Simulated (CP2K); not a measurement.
# C5H8 (1-pentyne) at CAM-B3LYP/def2-SVP

What is the vertical ionisation energy of C5H8 (1-pentyne) at CAM-B3LYP/def2-SVP? 

The results are computed with CP2K 2026.2.

6 further runs of the same task are left out: 6 set aside as unsound or not needed.

## 1. Starting point

C5H8 has 13 atoms, charge 0, and is taken as a singlet. As SMILES, `C#CCCC`. The coordinates come from a GFN2-xTB relaxation. This is one conformer, not always the lowest.

Bond lengths: C1–C2 1.196 Å, C2–C3 1.448 Å, C3–C4 1.533 Å, C4–C5 1.523 Å, C1–H6 1.049 Å, C3–H7 1.094 Å, C3–H8 1.094 Å, C4–H9 1.093 Å, C4–H10 1.092 Å, C5–H11 1.088 Å, C5–H12 1.088 Å, C5–H13 1.088 Å. Some angles: C1–C2–C3 178.9°, C2–C3–C4 111.4°, C3–C4–C5 111.3°, C2–C1–H6 179.3°, C2–C3–H7 108.9°, C2–C3–H8 108.9°, C4–C3–H7 109.7°, C4–C3–H8 109.7°, C3–C4–H9 109.1°, C3–C4–H10 109.1°.

## 2. Energy and gradient at CAM-B3LYP/def2-SVP

run.inp reads:

```
&FORCE_EVAL
 METHOD QUICKSTEP
 &DFT
  BASIS_SET_FILE_NAME ./def2_svp.basis
  POTENTIAL_FILE_NAME POTENTIAL
  &QS
   METHOD GAPW
   EPS_DEFAULT 1.0E-10
  &END
  &MGRID
   CUTOFF 280
   REL_CUTOFF 50
   NGRIDS 4
  &END
  ! cluster boundary conditions
  &POISSON
   PERIODIC NONE
   POISSON_SOLVER WAVELET
  &END
  &SCF
   SCF_GUESS ATOMIC
   EPS_SCF 1.0E-06
   MAX_SCF 80
   ADDED_MOS 3
   &DIAGONALIZATION
    ALGORITHM STANDARD
   &END
   &MIXING
    METHOD DIRECT_P_MIXING
    ALPHA 0.4
   &END
  &END
  ! exchange and correlation
  &XC
   &XC_FUNCTIONAL
    &HYB_GGA_XC_CAM_B3LYP
    &END
   &END
   ! exact exchange
   &HF
    FRACTION 1.0
    &SCREENING
     EPS_SCHWARZ 1.0E-09
    &END
    &INTERACTION_POTENTIAL
     POTENTIAL_TYPE MIX_CL
     SCALE_COULOMB 0.19
     SCALE_LONGRANGE 0.46
     OMEGA 0.33
    &END
    &MEMORY
     MAX_MEMORY 1750
    &END
   &END
  &END
  &PRINT
   &MOMENTS
    PERIODIC F
    REFERENCE COM
    MAX_MOMENT 1
   &END
   &MO ON
    ENERGIES T
    OCCUPATION_NUMBERS T
    NDIGITS 6
    &EACH
     QS_SCF 0
    &END
    ADD_LAST NUMERIC
   &END
   &HIRSHFELD OFF
   &END
  &END
 &END
 &SUBSYS
  &CELL
   ABC 11 11 11
   PERIODIC NONE
  &END
  &COORD
   UNIT bohr
   C     -3.4230310     3.9932370     2.0979739
   C     -1.8324296     2.4091173     1.8300486
   C      0.0746253     0.4821447     1.4552025
   C      0.0488116    -0.5181251    -1.2626961
   C      2.0529040    -2.5473130    -1.6494852
   H     -4.8100144     5.3855116     2.3550712
   H     -0.2752197    -1.0722495     2.7737022
   H      1.9319804     1.2830484     1.8861356
   H      0.3822349     1.0498373    -2.5637158
   H     -1.8182756    -1.2926294    -1.6812137
   H      2.0112544    -3.2420708    -3.5832987
   H      3.9294020    -1.7940493    -1.2730518
   H      1.7277766    -4.1364782    -0.3846915
  &END
  &TOPOLOGY
   &CENTER_COORDINATES
   &END
  &END
  &KIND C
   BASIS_SET def2-SVP
   POTENTIAL ALL
  &END
  &KIND H
   BASIS_SET def2-SVP
   POTENTIAL ALL
  &END
 &END
 &PRINT
  &FORCES ON
  &END
 &END
&END
&GLOBAL
 PROJECT run
 RUN_TYPE ENERGY_FORCE
 PRINT_LEVEL MEDIUM
&END
```

The run is started by

```
$ OMP_NUM_THREADS=2 cp2k.psmp -i run.inp > run.out 2>&1
```

Output:

```text
CP2K| version string:                                       CP2K version 2026.2
[...]
 GLOBAL| Method name                                                        CP2K
[...]
 GLOBAL| Run type                                                   ENERGY_FORCE
[...]
 DFT| Spin restricted Kohn-Sham (RKS) calculation                            RKS
 DFT| Multiplicity                                                             1
[...]
 DFT| Charge                                                                   0
[...]
 FUNCTIONAL| HYB_GGA_XC_CAM_B3LYP:
[...]
 QS| Method:                                                                GAPW
[...]
 QS| Density cutoff [a.u.]:                                                140.0
[...]
 QS| Relative density cutoff [a.u.]:                                        25.0
[...]
                             - Atoms:                                         13
[...]
                             - Spherical basis functions:                    110
[...]
 Number of electrons:                                                         38
[...]
     1 P_Mix/Diag. 0.40E+00    3.8     0.55422053      -196.3408466137 -1.96E+02
[...]
    15 DIIS/Diag.  0.39E-06    1.4     0.00000028      -195.0123078345 -5.97E-12
  *** SCF run converged in    15 steps ***
[...]
  Overlap energy of the core charge distribution:               0.00008202631149
  Self energy of the core charge distribution:               -156.84752476621119
  Core Hamiltonian energy:                                    -32.44484050471076
  Hartree energy:                                              63.97032879052060
  Exchange-correlation energy:                                 -8.39487318272342
  Hartree-Fock Exchange energy:                                -8.39932446838466
[...]
 ENERGY| Total FORCE_EVAL ( QS ) energy [hartree]           -195.012307834521010
 FORCES| Atomic forces [hartree/bohr]
 FORCES|   Atom     x               y               z               |f|
 FORCES|      1 -1.35070061E-03  1.52482642E-03  4.50989725E-04   2.08635555E-03
 FORCES|      2  8.43459224E-03 -7.32839799E-03  1.76275144E-03   1.13117221E-02
 FORCES|      3 -3.83436197E-03  4.35146801E-05 -9.52790516E-03   1.02705989E-02
 FORCES|      4  9.53365786E-03 -6.46739462E-03  6.19047939E-03   1.30782208E-02
 FORCES|      5 -8.02781175E-03  7.12069958E-03 -9.25481395E-04   1.07706379E-02
 FORCES|      6 -1.45815252E-02  1.45113500E-02  2.39009250E-03   2.07102076E-02
 FORCES|      7  1.51844848E-03 -4.14460056E-03  3.99093000E-03   5.95070768E-03
 FORCES|      8  5.43793284E-03  4.46844458E-05  2.41036031E-03   5.94835667E-03
 FORCES|      9 -1.01899471E-03  4.56821453E-03 -3.64698792E-03   5.93358704E-03
 FORCES|     10 -5.75029035E-03 -3.86517834E-04 -1.77358217E-03   6.02999410E-03
 FORCES|     11  1.28124195E-03 -3.98852391E-03 -7.42321643E-03   8.52373428E-03
 FORCES|     12  8.36990590E-03  1.72392720E-03  1.36284870E-03   8.65358921E-03
 FORCES|     13 -2.28808091E-05 -7.20592624E-03  4.72762885E-03   8.61837404E-03
[...]
```

Wall time 30 s (2 threads of Arm Neoverse V1, shared host); peak memory 0.98 GiB.

## 3. The doublet cation: energy and forces at UCAM-B3LYP/def2-SVP

run.inp reads:

```
&GLOBAL
    PROJECT_NAME run
    RUN_TYPE ENERGY_FORCE
    PRINT_LEVEL MEDIUM
&END GLOBAL

&FORCE_EVAL
    METHOD QUICKSTEP
    &DFT
        BASIS_SET_FILE_NAME ./def2_svp.basis
        POTENTIAL_FILE_NAME POTENTIAL
        CHARGE 1
        MULTIPLICITY 2
        UNRESTRICTED_KOHN_SHAM T
        # Quickstep
        &QS
            METHOD GAPW
            EPS_DEFAULT 1.0E-10
        &END QS
        # real-space grids
        &MGRID
            CUTOFF 280
            REL_CUTOFF 50
            NGRIDS 4
        &END MGRID
        &POISSON
            PERIODIC NONE
            POISSON_SOLVER WAVELET
        &END POISSON
        # SCF settings
        &SCF
            SCF_GUESS ATOMIC
            EPS_SCF 1.0E-06
            MAX_SCF 40
            &OT ON
                MINIMIZER CG
                PRECONDITIONER FULL_ALL
            &END OT
            &OUTER_SCF
                EPS_SCF 1.0E-06
                MAX_SCF 8
            &END OUTER_SCF
        &END SCF
        # functional
        &XC
            &XC_FUNCTIONAL
                &HYB_GGA_XC_CAM_B3LYP
                &END HYB_GGA_XC_CAM_B3LYP
            &END XC_FUNCTIONAL
            &HF
                FRACTION 1.0
                &SCREENING
                    EPS_SCHWARZ 1.0E-09
                    SCREEN_ON_INITIAL_P F
                &END SCREENING
                &INTERACTION_POTENTIAL
                    POTENTIAL_TYPE MIX_CL
                    SCALE_COULOMB 0.19
                    SCALE_LONGRANGE 0.46
                    OMEGA 0.33
                &END INTERACTION_POTENTIAL
                &MEMORY
                    MAX_MEMORY 1750
                &END MEMORY
            &END HF
        &END XC
        # extra output
        &PRINT
            &MOMENTS
                PERIODIC F
                REFERENCE COM
                MAX_MOMENT 1
            &END MOMENTS
            &MO_CUBES
                NLUMO 3
                NHOMO -1
                WRITE_CUBE F
            &END MO_CUBES
            &HIRSHFELD OFF
            &END HIRSHFELD
        &END PRINT
    &END DFT
    # atoms, cell and kinds
    &SUBSYS
        &CELL
            ABC [angstrom] 11 11 11
            PERIODIC NONE
        &END CELL
        &COORD
            UNIT bohr
            C     -3.4230310     3.9932370     2.0979739
            C     -1.8324296     2.4091173     1.8300486
            C      0.0746253     0.4821447     1.4552025
            C      0.0488116    -0.5181251    -1.2626961
            C      2.0529040    -2.5473130    -1.6494852
            H     -4.8100144     5.3855116     2.3550712
            H     -0.2752197    -1.0722495     2.7737022
            H      1.9319804     1.2830484     1.8861356
            H      0.3822349     1.0498373    -2.5637158
            H     -1.8182756    -1.2926294    -1.6812137
            H      2.0112544    -3.2420708    -3.5832987
            H      3.9294020    -1.7940493    -1.2730518
            H      1.7277766    -4.1364782    -0.3846915
        &END COORD
        &TOPOLOGY
            &CENTER_COORDINATES
            &END CENTER_COORDINATES
        &END TOPOLOGY
        &KIND C
            BASIS_SET def2-SVP
            POTENTIAL ALL
        &END KIND
        &KIND H
            BASIS_SET def2-SVP
            POTENTIAL ALL
        &END KIND
    &END SUBSYS
    # extra output
    &PRINT
        &FORCES ON
        &END FORCES
    &END PRINT
&END FORCE_EVAL
```

The run is started by

```
$ OMP_NUM_THREADS=2 cp2k.psmp run.inp > run.out
```

Output (excerpt; [...] marks lines left out):

```text
CP2K| version string:                                       CP2K version 2026.2
[...]
 GLOBAL| Method name                                                        CP2K
[...]
 GLOBAL| Run type                                                   ENERGY_FORCE
[...]
 DFT| Spin unrestricted (spin-polarized) Kohn-Sham calculation               UKS
 DFT| Multiplicity                                                             2
[...]
 DFT| Charge                                                                   1
[...]
 FUNCTIONAL| HYB_GGA_XC_CAM_B3LYP:
[...]
 QS| Method:                                                                GAPW
[...]
 QS| Density cutoff [a.u.]:                                                140.0
[...]
 QS| Relative density cutoff [a.u.]:                                        25.0
[...]
                             - Atoms:                                         13
[...]
                             - Spherical basis functions:                    110
[...]
 Number of electrons:                                                         19
[...]
     1 OT CG       0.15E+00    4.7     0.21957775      -177.0973588104 -1.77E+02
[...]
    12 OT CG       0.54E+00    2.4     0.00000079      -194.6424208174 -4.70E-09
  *** SCF run converged in    12 steps ***
[...]
  Overlap energy of the core charge distribution:               0.00008202631149
  Self energy of the core charge distribution:               -156.84752476621119
  Core Hamiltonian energy:                                    -32.74279241595684
  Hartree energy:                                              64.30667476558112
  Exchange-correlation energy:                                 -8.19392255169837
  Hartree-Fock Exchange energy:                                -8.27264938560197
[...]
 HOMO - LUMO gap [eV] :    4.511691
 ENERGY| Total FORCE_EVAL ( QS ) energy [hartree]           -194.642420818128187
 FORCES| Atomic forces [hartree/bohr]
 FORCES|   Atom     x               y               z               |f|
 FORCES|      1 -5.34295527E-02  5.30639712E-02  8.37085017E-03   7.57665710E-02
 FORCES|      2  8.96317975E-02 -8.99946540E-02 -1.63773162E-02   1.28066832E-01
[...]
```

It took 3.7 min on 2 threads of Arm Neoverse V1, shared host; peak memory 1.2 GiB.

## 4. What came out

At CAM-B3LYP/def2-SVP:

```
                                           quantity          value
            run 1, CAM-B3LYP/def2-SVP: total energy  -195.01231 Eh
           run 1, CAM-B3LYP/def2-SVP: dipole moment         0.80 D
             run 1, CAM-B3LYP/def2-SVP: HOMO energy       -8.92 eV
             run 1, CAM-B3LYP/def2-SVP: LUMO energy        2.50 eV
           run 1, CAM-B3LYP/def2-SVP: HOMO–LUMO gap       11.42 eV
run 1, CAM-B3LYP/def2-SVP: largest force on an atom     1.065 eV/Å
                       doublet cation: total energy  -194.64242 Eh
 doublet cation: HOMO energy (highest over α and β)      -15.70 eV
  doublet cation: LUMO energy (lowest over α and β)      -11.18 eV
                               doublet cation: ⟨S²⟩          0.753
           doublet cation: largest force on an atom     6.585 eV/Å
 vertical ionisation energy (to the doublet cation)      10.065 eV
```

In words: Removing an electron at fixed nuclei costs 10.07 eV (232 kcal/mol). The largest force (run 1, CAM-B3LYP/def2-SVP) is 1.06 eV/Å: the shape isn't a stationary point for this species at this level. The negative HOMO energy of the first species, 8.92 eV, lies 1.15 eV below that difference.
